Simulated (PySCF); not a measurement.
**OH (SMILES [OH]) at UCCSD(T)/aug-cc-pVTZ**

Aim: the vertical electron affinity of OH at UCCSD(T)/aug-cc-pVTZ, from 2 runs. Input form: a Python script.

The calculation is run with PySCF 2.14.0.

2 further runs of the same task are left out: 2 set aside as unsound or not needed.

## Step 1: Starting point

OH: 2 atoms, total charge 0, spin state doublet. As SMILES, `[OH]`. Geometry: relaxed at PBE0-D4/def2-TZVP.

Bond lengths: O1–H2 0.973 Å.

## Step 2: A single-point energy at UCCSD(T)/aug-cc-pVTZ

run.py reads:

```python
from pyscf import gto, cc

molecule = gto.M(
    atom='''
O      0.785899    -0.251617     0.405441
H     -0.785899     0.251617    -0.405441
''',
    spin=1,
    basis='aug-cc-pvtz',
    unit='bohr',
    verbose=3,
    max_memory=1860,
)

myscf = molecule.UHF()
myscf.conv_tol = 1e-10
myscf.kernel()
if not myscf.converged:
    myscf = myscf.newton().run(myscf.mo_coeff, myscf.mo_occ)

mycc = cc.CCSD(myscf, frozen=1)
mycc.kernel()
e_t = mycc.ccsd_t()
e_tot = mycc.e_tot + e_t
print('E = %.10f Eh' % e_tot)
```

Run with:

```
$ OMP_NUM_THREADS=1 python run.py
```

The log of the run:

```text
converged SCF energy = -75.4215144980063  <S^2> = 0.75713027  2S+1 = 2.0071176
E(UCCSD) = -75.63969240606886  E_corr = -0.2181779080625682
UCCSD(T) correction = -0.00589383048989172
E = -75.6455862366 Eh
```

Wall time 16 s (1 thread of Arm Neoverse V2, shared host); peak memory 1.1 GiB.

## Step 3: The singlet anion

job.py reads:

```python
from pyscf import gto, scf, cc

mol = gto.M(
    atom=[
    ('O', (0.415880, -0.133150, 0.214550)),
    ('H', (-0.415880, 0.133150, -0.214550)),
],
    basis='aug-cc-pvtz',
    spin=0,
    verbose=4,
    charge=-1,
    max_memory=1860,
)

mf = scf.RHF(mol)
mf.conv_tol = 1e-10
mf.kernel()
if not mf.converged:
    mf = mf.newton().run(mf.mo_coeff, mf.mo_occ)

mycc = cc.CCSD(mf, frozen=1)
mycc.kernel()
e_t = mycc.ccsd_t()
e_final = mycc.e_tot + e_t
print(f'total energy: {e_final:.8f} hartree')
```

Run with:

```
$ OMP_NUM_THREADS=1 python job.py
```

The log of the run:

```text
PySCF version 2.14.0

[INPUT] num. atoms = 2
[INPUT] num. electrons = 10
[INPUT] charge = -1
[INPUT] spin (= nelec alpha-beta = 2S) = 0
[INPUT] symmetry False subgroup None
[INPUT] Mole.unit = angstrom
[INPUT] Symbol           X                Y                Z      unit          X                Y                Z       unit  Magmom
[INPUT]  1 O      0.415880000000  -0.133150000000   0.214550000000 AA    0.785899300684  -0.251617033486   0.405440740025 Bohr   0.0
[INPUT]  2 H     -0.415880000000   0.133150000000  -0.214550000000 AA   -0.785899300684   0.251617033486  -0.405440740025 Bohr   0.0

nuclear repulsion = 4.35057424174363
number of shells = 22
number of NR pGTOs = 83
number of NR cGTOs = 69
basis = aug-cc-pvtz
ecp = {}

******** <class 'pyscf.scf.hf.RHF'> ********
method = RHF
initial guess = minao
damping factor = 0
level_shift factor = 0
DIIS = <class 'pyscf.scf.diis.CDIIS'>
diis_start_cycle = 1
diis_space = 8
diis_damp = 0
SCF conv_tol = 1e-10
SCF conv_tol_grad = None
SCF max_cycles = 50
direct_scf = True
direct_scf_tol = 1e-13
Set gradient conv threshold to 1e-05
Initial guess from minao.
init E= -75.0505726303355
  HOMO = -0.432767957857169  LUMO = 0.0268148598980176  gap/eV = 12.50589
cycle= 1 E= -75.2766394694266  delta_E= -0.226  |g|= 0.777  |ddm|= 0.679
  HOMO = 0.0919748768370004  LUMO = 0.178524553315922  gap/eV = 2.35514
cycle= 2 E= -75.2931701449649  delta_E= -0.0165  |g|= 0.802  |ddm|= 0.728
  HOMO = -0.101218196505856  LUMO = 0.178128843083281  gap/eV = 7.60142
cycle= 3 E= -75.4116194646469  delta_E= -0.118  |g|= 0.0203  |ddm|= 0.335
  HOMO = -0.10567769384623  LUMO = 0.178794022183054  gap/eV = 7.74087
cycle= 4 E= -75.4117237170188  delta_E= -0.000104  |g|= 0.0086  |ddm|= 0.021
  HOMO = -0.108873871849888  LUMO = 0.178712454672223  gap/eV = 7.82562
cycle= 5 E= -75.4117402310874  delta_E= -1.65e-05  |g|= 0.00141  |ddm|= 0.00604
  HOMO = -0.109129554269861  LUMO = 0.17869772206293  gap/eV = 7.83218
cycle= 6 E= -75.4117412197735  delta_E= -9.89e-07  |g|= 0.000373  |ddm|= 0.00217
  HOMO = -0.109095693521382  LUMO = 0.178695785745072  gap/eV = 7.83121
cycle= 7 E= -75.4117413037483  delta_E= -8.4e-08  |g|= 7.26e-05  |ddm|= 0.000812
  HOMO = -0.109090386678928  LUMO = 0.178696276142487  gap/eV = 7.83107
cycle= 8 E= -75.4117413091247  delta_E= -5.38e-09  |g|= 2.08e-05  |ddm|= 0.00017
  HOMO = -0.109090504218052  LUMO = 0.178696830093768  gap/eV = 7.83109
cycle= 9 E= -75.4117413096094  delta_E= -4.85e-10  |g|= 3.33e-06  |ddm|= 4.32e-05
  HOMO = -0.109090694776333  LUMO = 0.17869694498688  gap/eV = 7.83110
cycle= 10 E= -75.4117413096217  delta_E= -1.23e-11  |g|= 2.2e-07  |ddm|= 1.15e-05
  HOMO = -0.109090720065787  LUMO = 0.178696947073231  gap/eV = 7.83110
Extra cycle  E= -75.4117413096213  delta_E= 4.26e-13  |g|= 1.21e-07  |ddm|= 9.12e-07
converged SCF energy = -75.4117413096213

******** <class 'pyscf.cc.ccsd.CCSD'> ********
CC2 = 0
CCSD nocc = 4, nmo = 68
frozen orbitals 1
max_cycle = 50
direct = 0
conv_tol = 1e-07
conv_tol_normt = 1e-05
diis_space = 6
diis_start_cycle = 0
diis_start_energy_diff = 1e+09
Init t2, MP2 energy = -75.7022585795201  E_corr(MP2) -0.290517269898818
Init E_corr(CCSD) = -0.290517269898823
cycle = 1  E_corr(CCSD) = -0.274671496568505  dE = 0.0158457733  norm(t1,t2) = 0.0660188
cycle = 2  E_corr(CCSD) = -0.286060658385246  dE = -0.0113891618  norm(t1,t2) = 0.0304617
cycle = 3  E_corr(CCSD) = -0.284524361388735  dE = 0.001536297  norm(t1,t2) = 0.0217339
cycle = 4  E_corr(CCSD) = -0.284989918384927  dE = -0.000465556996  norm(t1,t2) = 0.00509054
cycle = 5  E_corr(CCSD) = -0.28525316585139  dE = -0.000263247466  norm(t1,t2) = 0.00154496
cycle = 6  E_corr(CCSD) = -0.285281690564804  dE = -2.85247134e-05  norm(t1,t2) = 0.0005937
cycle = 7  E_corr(CCSD) = -0.285220213242127  dE = 6.14773227e-05  norm(t1,t2) = 0.000237613
cycle = 8  E_corr(CCSD) = -0.285211004834319  dE = 9.20840781e-06  norm(t1,t2) = 6.92963e-05
cycle = 9  E_corr(CCSD) = -0.285216919365164  dE = -5.91453084e-06  norm(t1,t2) = 2.93847e-05
cycle = 10  E_corr(CCSD) = -0.285216010192097  dE = 9.09173067e-07  norm(t1,t2) = 1.06974e-05
cycle = 11  E_corr(CCSD) = -0.285216525165991  dE = -5.14973894e-07  norm(t1,t2) = 4.44829e-06
cycle = 12  E_corr(CCSD) = -0.285216650926539  dE = -1.25760547e-07  norm(t1,t2) = 1.55905e-06
cycle = 13  E_corr(CCSD) = -0.285216631294589  dE = 1.96319496e-08  norm(t1,t2) = 7.70622e-07
CCSD converged
E(CCSD) = -75.69695794091587  E_corr = -0.285216631294589
CCSD(T) correction = -0.0124426546657669
total energy: -75.70940060 hartree
```

Wall time 4.2 s (1 thread of Arm Neoverse V2, shared host); peak memory 0.21 GiB.

## Step 4: What came out

At UCCSD(T)/aug-cc-pVTZ, 1 core orbital frozen:

```
                                                              quantity         value
                                              doublet OH: total energy  -75.64559 Eh
                      doublet OH: dipole moment (Hartree–Fock density)        1.76 D
doublet OH: HOMO energy (Hartree–Fock orbitals) (highest over α and β)     -13.97 eV
 doublet OH: LUMO energy (Hartree–Fock orbitals) (lowest over α and β)       0.81 eV
                doublet OH: correlation energy (1 core orbital frozen)    -224.1 mEh
                                            doublet OH: (T) correction     -5.89 mEh
                         doublet OH: ⟨S²⟩ of the reference determinant         0.757
                                             doublet OH: T1 diagnostic         0.010
                                           singlet anion: total energy  -75.70940 Eh
                    singlet anion: HOMO energy (Hartree–Fock orbitals)      -2.97 eV
                    singlet anion: LUMO energy (Hartree–Fock orbitals)       4.86 eV
  singlet anion: HOMO–LUMO gap (to an unbound level, set by the basis)       7.83 eV
             singlet anion: correlation energy (1 core orbital frozen)    -297.7 mEh
                                         singlet anion: (T) correction    -12.44 mEh
                                          singlet anion: T1 diagnostic         0.022
                     vertical electron affinity (to the singlet anion)      1.736 eV
```

At fixed nuclei the extra electron is bound by 1.74 eV (168 kJ/mol). The triples (doublet OH) make up 2.6 % of the correlation energy. The triples (singlet anion) make up 4.2 % of the correlation energy.
